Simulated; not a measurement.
# CH3P (phosphethene) at CCSD/STO-3G

What is the vertical ionisation energy of CH3P (phosphethene) at CCSD/STO-3G? 

Program for the calculation: unnamed code.

45 further runs of the same task are left out: 2 that didn't finish, 43 set aside as unsound or not needed.

## (1) The molecule

The species is CH3P (5 atoms), meant as a singlet with charge 0. SMILES: `C=P`. Geometry: relaxed at GFN2-xTB.

Bond lengths: C1–P2 1.663 Å, C1–H3 1.078 Å, C1–H4 1.077 Å, P2–H5 1.408 Å. Angles: C1–P2–H5 97.7°, P2–C1–H3 119.7°, P2–C1–H4 124.4°, H3–C1–H4 115.8°.

## (2) The energy at CCSD/STO-3G

job.yaml reads:

```yaml
crystal:
  periodic: [false, false, false]
  atoms:
    - symbol: C
      position_ang: [-0.215490, -0.492820, 0.091040]
    - symbol: P
      position_ang: [0.745240, 0.776720, 0.571430]
    - symbol: H
      position_ang: [-0.319450, -1.355480, 0.729180]
    - symbol: H
      position_ang: [-0.760850, -0.526780, -0.836820]
    - symbol: H
      position_ang: [0.550550, 1.598360, -0.554830]
basis:
  gaussian:
    orbitals: STO-3G
accuracy: high
scf:
  omitted_lower_state_checks: [cluster_reference, increment]
correlation:
  method: ccsd
  frozen_orbitals: {C: 1, H: 0, P: 5}
```

Command:

```bash
dft run job.yaml --threads 1 --pin off --max-ram 2610MiB --events-out events.jsonl --progress --plain --runs-dir runs
```

The log of the run, shortened:

```text
Warning: RAYON_NUM_THREADS=1 ignored (pool sized by the plan → 1); use --threads N
Functional definition: HF
  name "HF"
[...]
289 factors; integrals over basis functions are off by at most 6.6e-9 eV
[...]
mean field -10231.09802643 eV, -375.9859175841 hartree, gradient 3.0e-8 eV, S^2 0.000000; 0 other end points of the search recorded, 0 dependent functions left out; unrestricted orbitals would lower it
6 core orbitals not correlated: weight in the atoms' cores, before any rotation towards them, 1.000 or more for the frozen orbitals, at most 0.000 for the correlated occupied ones
reference -10231.09802643 eV, -375.9859175841 hartree; 6, 6 occupied and 5, 5 virtual orbitals, 289 factors
second order -3.21706470 eV of doubles, -0.00000000 eV of singles
cycle   1  -3.71346988 eV  change   -5.0e-1 eV  update   7.1e-2
[...]
cycle  18  -4.09503614 eV  change  -9.5e-10 eV  update  5.8e-10
Total energy: -10235.19306257 eV, -376.1364073864 hartree
Checks for a lower state left out: cluster_reference, increment
```

Wall time 0.14 s (1 thread of Arm Neoverse V1, shared host).

## (3) The doublet cation, same level

in.yaml reads:

```yaml
crystal:
  periodic: [false, false, false]
  atoms:
    - symbol: C
      position_ang: [-0.215490, -0.492820, 0.091040]
    - symbol: P
      position_ang: [0.745240, 0.776720, 0.571430]
    - symbol: H
      position_ang: [-0.319450, -1.355480, 0.729180]
    - symbol: H
      position_ang: [-0.760850, -0.526780, -0.836820]
    - symbol: H
      position_ang: [0.550550, 1.598360, -0.554830]
basis:
  gaussian: {orbitals: STO-3G}
total_charge: 1
magnetization: {spin_polarized: true, initial_magnetization: 1}
correlation: {method: ccsd, frozen_orbitals: {C: 1, H: 0, P: 5}}
accuracy: high
scf: {omitted_lower_state_checks: [cluster_reference, increment]}
```

Command:

```bash
dft run in.yaml --threads 1 --pin off --max-ram 2610MiB --events-out events.jsonl --progress --plain --runs-dir runs
```

The log of the run, shortened:

```text
Warning: RAYON_NUM_THREADS=1 ignored (pool sized by the plan → 1); use --threads N
[... 2 set-up lines as earlier in the session ...]
[...]
289 factors; integrals over basis functions are off by at most 6.6e-9 eV
[...]
mean field -10224.83944198 eV, -375.7559188476 hartree, gradient 2.3e-8 eV, S^2 0.788285; 5 other end points of the search recorded, 0 dependent functions left out
6 core orbitals not correlated: weight in the atoms' cores, before any rotation towards them, 1.000 or more for the frozen orbitals, at most 0.000 for the correlated occupied ones
reference -10224.83944198 eV, -375.7559188476 hartree; 6, 5 occupied and 5, 6 virtual orbitals, 289 factors
second order -2.03987604 eV of doubles, -0.00000000 eV of singles
cycle   1  -2.54376666 eV  change   -5.0e-1 eV  update   6.3e-2
[...]
cycle  32  -2.84900257 eV  change  -1.6e-10 eV  update  3.3e-10
Total energy: -10227.68844455 eV, -375.8606177610 hartree
Checks for a lower state left out: cluster_reference, increment
```

Wall time 0.32 s (1 thread of Arm Neoverse V1, shared host).

## (4) Outcome

Level: CCSD/STO-3G, 6 core orbitals frozen.

```
                                                   quantity          value
                                 singlet CH3P: total energy  -376.13641 Eh
  singlet CH3P: correlation energy (6 core orbitals frozen)     -150.5 mEh
                                singlet CH3P: T1 diagnostic          0.005
                               doublet cation: total energy  -375.86062 Eh
doublet cation: correlation energy (6 core orbitals frozen)     -104.7 mEh
          doublet cation: ⟨S²⟩ of the reference determinant          0.788
                              doublet cation: T1 diagnostic          0.049
         vertical ionisation energy (to the doublet cation)       7.505 eV
```

**Reading.** The vertical ionisation energy comes to 7.50 eV (724 kJ/mol). In a minimal basis such a difference can be off by several eV, whatever the method. The restricted solution (singlet CH3P) is unstable to spin breaking: an unrestricted one lies lower. The T1 diagnostic (doublet cation) of 0.049 is above the customary mark for such species, so a single reference may not serve.
